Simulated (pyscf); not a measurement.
9 silicon, germanium or tin steps of one kind (insertion, closed-shell): barrier in kcal/mol, from the separated reactants or the lowest minimum found. Single points on ωB97X-D3(BJ)/def2-SVP structures (PySCF, gas phase). Functionals in def2-TZVP; the last column is ωB97M-D3(BJ)/def2-TZVP. Rows were drawn at random from the steps of this kind and element class whose saddle was verified and whose references are stable.

```
step                                                       PBE  r²SCAN  B3LYP-D3(BJ)  ωB97M-D3(BJ)
--------------------------------------------------------  ----  ------  ------------  ------------
:Ge=Se [singlet] + HCl -> Cl–GeH=Se                       23.4    24.8          30.1          35.5
HO–Si(F)(F)–F + F–C:–F [singlet] -> F–CH(F)–O–Si(F)(F)–F   9.4    10.8          15.4          21.0
HCl + F–Sn:–Cl [singlet] → F–SnH(Cl)–Cl                   29.6    29.3          35.6          39.3
:C=C=SiH₂ [singlet] + H₂ → H₂C=C=SiH₂                      9.7    12.8          18.6          21.9
HO–Si:–OH [singlet] + HO–SiH₃ → HO–Si(OH)(OH)–SiH₃         3.8     2.6           8.0           8.8
O=Ge: [singlet] + HF → O=GeH–F                            34.7    36.7          43.5          46.7
HN=Si: [singlet] + H₂O -> HN=SiH–OH                       30.7    32.2          38.4          41.8
HO–SiH: [singlet] + H₂ → HO–SiH₃                          12.6    12.0          18.8          20.7
F–Si:–F [singlet] + F–SiH(F)–F → F–SiH(F)–Si(F)(F)–F      15.3    15.2          20.9          21.5
```

Differences from the last column (kcal/mol): PBE: mean -9.8, median -11.1, mean size 9.8, lower in 9 of 9; r²SCAN: mean -9.0, median -9.6, mean size 9.0, lower in 9 of 9; B3LYP-D3(BJ): mean -3.1, median -3.3, mean size 3.1, lower in 9 of 9. PBE is closest for row 5 (5.0 kcal/mol apart) and farthest for row 4 (12.2 kcal/mol). PBE, r²SCAN and M06-2X carry no added dispersion term. The last column is a level with limits of its own. Each barrier is that of the saddle found. Elements up to Kr have no core potential and no relativistic terms here. Elements past Kr carry the def2 core potentials, without spin-orbit coupling.
